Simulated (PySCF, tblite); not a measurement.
# C4H6: changes of charge, part 2 of 2

tblite 0.8.0 and PySCF 2.14.0. Atoms count from 0. The steps go on from the part before.

### 12 Single point (C₄H₆): wB97X-D3(BJ)/ma-def2-TZVP

Geometry: PBE0-D3(BJ)/def2-SVP, that of another charge or spin state.

The job: settings as JSON, then the geometry in Å.

```
{"job": {"kind": "sp", "xc": "wB97X", "basis": "ma-def2-TZVP", "d3": "d3bj", "grid": 2}, "charge": 0, "multiplicity": 1}
C      2.350549     0.050927     0.062800
C      1.128568    -0.208411     0.116654
C     -0.244094    -0.520534     0.184508
C     -1.263296     0.512961    -0.255660
H      3.412019     0.275372     0.016381
H     -0.407516    -0.898100     1.230442
H     -0.346724    -1.508058    -0.342298
H     -2.272407     0.099510    -0.133461
H     -1.121090     0.784463    -1.312307
H     -1.183781     1.429598     0.347439
```

What it wrote:

```text
coarse grid: 8064 points
cycle   1  E = -156.0867797826  dE =  4.017e-01  |g| = 2.491e-01  |ddm| = 2.405e+00
cycle   2  E = -156.1013152574  dE = -1.454e-02  |g| = 1.374e-01  |ddm| = 6.425e-01
cycle   3  E = -156.1051688152  dE = -3.854e-03  |g| = 5.538e-02  |ddm| = 1.808e-01
cycle   4  E = -156.1057708698  dE = -6.021e-04  |g| = 2.762e-02  |ddm| = 5.624e-02
cycle   5  E = -156.1059537841  dE = -1.829e-04  |g| = 2.670e-03  |ddm| = 3.351e-02
cycle   6  E = -156.1059558482  dE = -2.064e-06  |g| = 7.989e-04  |ddm| = 8.043e-03
final grid: 77064 points
cycle   7  E = -156.0933456636  dE = -2.898e-05  |g| = 1.773e-03  |ddm| = 1.175e-01
cycle   8  E = -156.0933461960  dE = -5.324e-07  |g| = 9.008e-04  |ddm| = 6.385e-03
cycle   9  E = -156.0933463641  dE = -1.681e-07  |g| = 2.826e-04  |ddm| = 1.051e-03
cycle  10  E = -156.0933463795  dE = -1.538e-08  |g| = 1.567e-04  |ddm| = 4.479e-04
cycle  11  E = -156.0933463853  dE = -5.765e-09  |g| = 2.316e-05  |ddm| = 1.350e-04
converged SCF energy = -156.0933463853
```

Run time: 11 s. Hardware: 1 thread of Arm Neoverse N1, shared host; peak memory 0.61 GiB.

### 13 Single point (C4H6+ (doublet), [CH]=[C+]CC): wB97X-D3(BJ)/ma-def2-TZVP

Geometry: PBE0-D3(BJ)/def2-SVP.

The job, as its differences from that of step 12:

```diff
@@ -1,2 +1,2 @@
-{"job": {"kind": "sp", "xc": "wB97X", "basis": "ma-def2-TZVP", "d3": "d3bj", "grid": 2}, "charge": 0, "multiplicity": 1}
+{"job": {"kind": "sp", "xc": "wB97X", "basis": "ma-def2-TZVP", "d3": "d3bj", "grid": 2}, "charge": 1, "multiplicity": 2}
 C      2.350549     0.050927     0.062800
```

What it wrote:

```text
final grid: 77064 points
cycle   1  E = -155.7223181609  dE = -3.524e-02  |g| = 1.526e-01  |ddm| = 5.473e-01
cycle   2  E = -155.7302375237  dE = -7.919e-03  |g| = 9.396e-02  |ddm| = 3.610e-01
cycle   3  E = -155.7347232432  dE = -4.486e-03  |g| = 1.120e-02  |ddm| = 1.215e-01
cycle   4  E = -155.7348459538  dE = -1.227e-04  |g| = 5.368e-03  |ddm| = 1.544e-02
cycle   5  E = -155.7349076542  dE = -6.170e-05  |g| = 2.064e-03  |ddm| = 1.234e-02
cycle   6  E = -155.7349223490  dE = -1.469e-05  |g| = 1.458e-03  |ddm| = 5.469e-03
cycle   7  E = -155.7349278912  dE = -5.542e-06  |g| = 6.407e-04  |ddm| = 4.639e-03
cycle   8  E = -155.7349291597  dE = -1.269e-06  |g| = 2.254e-04  |ddm| = 2.307e-03
cycle   9  E = -155.7349293368  dE = -1.771e-07  |g| = 9.650e-05  |ddm| = 7.665e-04
cycle  10  E = -155.7349293708  dE = -3.403e-08  |g| = 5.503e-05  |ddm| = 3.069e-04
cycle  11  E = -155.7349293801  dE = -9.264e-09  |g| = 3.330e-05  |ddm| = 1.198e-04
converged SCF energy = -155.7349293801
```

Run time: 27 s. Hardware: 1 thread of Arm Neoverse N1, shared host; peak memory 0.66 GiB.

### 14 Single point (C₄H₆): wB97X-D3(BJ)/ma-def2-TZVP in acetonitrile

Geometry: PBE0-D3(BJ)/def2-SVP.

The job: settings as JSON, then the geometry in Å.

```
{"job": {"kind": "sp", "xc": "wB97X", "basis": "ma-def2-TZVP", "d3": "d3bj", "grid": 2, "solvent": "acetonitrile"}, "charge": 0, "multiplicity": 1}
C      2.306265     0.055658     0.060748
C      1.138500    -0.256508     0.138645
C     -0.274538    -0.607100     0.222456
C     -1.205519     0.509020    -0.247585
H      3.343050     0.327218    -0.007083
H     -0.509888    -0.880664     1.265354
H     -0.448436    -1.519566    -0.373410
H     -2.256769     0.195991    -0.164275
H     -1.006658     0.771744    -1.296842
H     -1.067884     1.417038     0.357474
```

What it wrote:

```text
final grid: 77064 points
cycle   1  E = -156.1098490311  dE = -4.779e-04  |g| = 1.107e-02  |ddm| = 2.731e-01
cycle   2  E = -156.1098977231  dE = -4.869e-05  |g| = 5.677e-03  |ddm| = 6.493e-02
cycle   3  E = -156.1099072817  dE = -9.559e-06  |g| = 2.025e-03  |ddm| = 1.273e-02
cycle   4  E = -156.1099090246  dE = -1.743e-06  |g| = 1.245e-03  |ddm| = 9.952e-03
cycle   5  E = -156.1099094796  dE = -4.550e-07  |g| = 1.762e-04  |ddm| = 2.113e-03
cycle   6  E = -156.1099094916  dE = -1.205e-08  |g| = 4.986e-05  |ddm| = 6.666e-04
cycle   7  E = -156.1099094928  dE = -1.153e-09  |g| = 1.493e-05  |ddm| = 2.915e-04
converged SCF energy = -156.1099094928
```

Run time: 11 s. Hardware: 1 thread of Arm Neoverse N1, shared host; peak memory 0.66 GiB.

### 15 Single point (C₄H₆+ (doublet), [CH]=[C+]CC): wB97X-D3(BJ)/ma-def2-TZVP in acetonitrile

Geometry: PBE0-D3(BJ)/def2-SVP.

The job: settings as JSON, then the geometry in Å.

```
{"job": {"kind": "sp", "xc": "wB97X", "basis": "ma-def2-TZVP", "d3": "d3bj", "grid": 2, "solvent": "acetonitrile"}, "charge": 1, "multiplicity": 2}
C      2.350549     0.050927     0.062800
C      1.128568    -0.208411     0.116654
C     -0.244094    -0.520534     0.184508
C     -1.263296     0.512961    -0.255660
H      3.412019     0.275372     0.016381
H     -0.407516    -0.898100     1.230442
H     -0.346724    -1.508058    -0.342298
H     -2.272407     0.099510    -0.133461
H     -1.121090     0.784463    -1.312307
H     -1.183781     1.429598     0.347439
```

What it wrote:

```text
final grid: 77064 points
cycle   1  E = -155.8295991176  dE = -7.409e-04  |g| = 7.764e-03  |ddm| = 2.276e-01
cycle   2  E = -155.8296660421  dE = -6.692e-05  |g| = 4.754e-03  |ddm| = 6.385e-02
cycle   3  E = -155.8296801188  dE = -1.408e-05  |g| = 2.065e-03  |ddm| = 1.130e-02
cycle   4  E = -155.8296856721  dE = -5.553e-06  |g| = 6.362e-04  |ddm| = 1.120e-02
cycle   5  E = -155.8296864593  dE = -7.872e-07  |g| = 3.325e-04  |ddm| = 1.451e-03
cycle   6  E = -155.8296868570  dE = -3.977e-07  |g| = 1.602e-04  |ddm| = 8.984e-04
cycle   7  E = -155.8296870057  dE = -1.487e-07  |g| = 7.032e-05  |ddm| = 7.422e-04
cycle   8  E = -155.8296870191  dE = -1.338e-08  |g| = 1.763e-05  |ddm| = 2.756e-04
cycle   9  E = -155.8296870198  dE = -6.720e-10  |g| = 7.770e-06  |ddm| = 1.121e-04
converged SCF energy = -155.8296870198
```

Wall time 21 s (1 thread of Arm Neoverse N1, shared host); peak memory 0.66 GiB.

### 16 Changes of charge: wB97X-D3(BJ)/ma-def2-TZVP

This step combines the energies above: geometries from PBE0-D3(BJ)/def2-SVP, zero-point and thermal terms from PBE0-D3(BJ)/def2-SVP.

The job: settings as JSON, then the geometry in Å.

```
{"job": {"kind": "rx", "dirs": [1], "geom": {"xc": "PBE0", "basis": "def2-SVP", "d3": "d3bj", "grid": 1}, "hess": 1, "level": {"xc": "wB97X", "basis": "ma-def2-TZVP", "d3": "d3bj", "solvents": ["acetonitrile"]}}, "charge": 0, "multiplicity": 1}
C      2.306265     0.055658     0.060748
C      1.138500    -0.256508     0.138645
C     -0.274538    -0.607100     0.222456
C     -1.205519     0.509020    -0.247585
H      3.343050     0.327218    -0.007083
H     -0.509888    -0.880664     1.265354
H     -0.448436    -1.519566    -0.373410
H     -2.256769     0.195991    -0.164275
H     -1.006658     0.771744    -1.296842
H     -1.067884     1.417038     0.357474
```

Output (the driver's rows laid out field by field):

```text
ionisation and electron attachment, wB97X-D3(BJ)/ma-def2-TZVP // PBE0-D3(BJ)/def2-SVP

row 1
  change                  oxidation
  charge                  1
  multiplicity            2
  vertical_ev             10.1601
  vertical_s2             0.753
  formula                 C4H6
  smiles                  [CH]=[C+]CC
  kept                    yes
  pieces                  1
  point_group             Cs
  adiabatic_electronic_ev 10.0597
  adiabatic_ev            9.9408
  free_energy_ev          9.9072
  s2                      0.754
  bonds_moved             1 2 1.458 1.409; 0 1 1.211 1.25; 2 5 1.104 1.124; 2 6 1.104 1.124
  spin_on                 0 C 0.585; 1 C 0.275
  charge_moved            0 C 0.337; 1 C 0.285; 5 H 0.095; 6 H 0.095
  vertical_back_ev        9.753
  relaxation_parent_ev    0.3067
  relaxation_ion_ev       0.1004
  reorganisation_ev       0.4071
  solution                solvent acetonitrile, absolute_potential_v 7.4727, solvation_parent_kj -13.89, solvation_ion_kj -248.79
```

Run time: 9.8 min. Hardware: 1 thread of Arm Neoverse N1, shared host; peak memory 0.66 GiB.

Energy taken up on oxidation, or given off on reduction (eV; adiabatic with zero-point energy):

```csv
change,product,vertical,adiabatic,free energy,reorganisation,⟨S²⟩
oxidation (multiplicity 2),[CH]=[C+]CC,10.16,9.94,9.91,0.41,0.75
```

On oxidation to multiplicity 2 charge changes most on C0 (+0.34 e), C1 (+0.28 e), H5 (+0.10 e); the spin sits on C0 (0.58), C1 (0.28); the bond C1–C2 goes from 1.458 to 1.409 Å; the absolute potential is 7.47 V in acetonitrile.

### 17 Summary of results

The summary covers parts 1 to 2.

| quantity | value |
| --- | --- |
| strongest single infrared mode (GFN2-xTB) | 3032 cm⁻¹, 47 km/mol |
| zero-point energy (GFN2-xTB) | 52.2 kcal/mol |
| point group | Cs |
| rotational constants (main isotopes) | 27.63, 4.51, 4.07 GHz |
| surface potential, least and greatest | -0.93 V and 1.40 V |
| ionisation energy (wB97X-D3(BJ)/ma-def2-TZVP) | vertical 10.16 eV, adiabatic 9.94 eV |

All 24 modes are real, so the xTB geometry is a minimum. Unscaled tight-binding wavenumbers are off by several per cent, some by more. Its intensities can rank the bands wrongly. The optimisation took 3 steps and gained 0.045 eV; among the close pairs (by a distance rule), C0–H4 changed most, from 1.049 to 1.074 Å (PBE0/def2-SVP). At wB97X-D3(BJ)/ma-def2-TZVP, relaxation with the zero-point term after oxidation moves the energy taken up from 10.16 eV (vertical) to 9.94 eV (adiabatic, with zero-point energy).
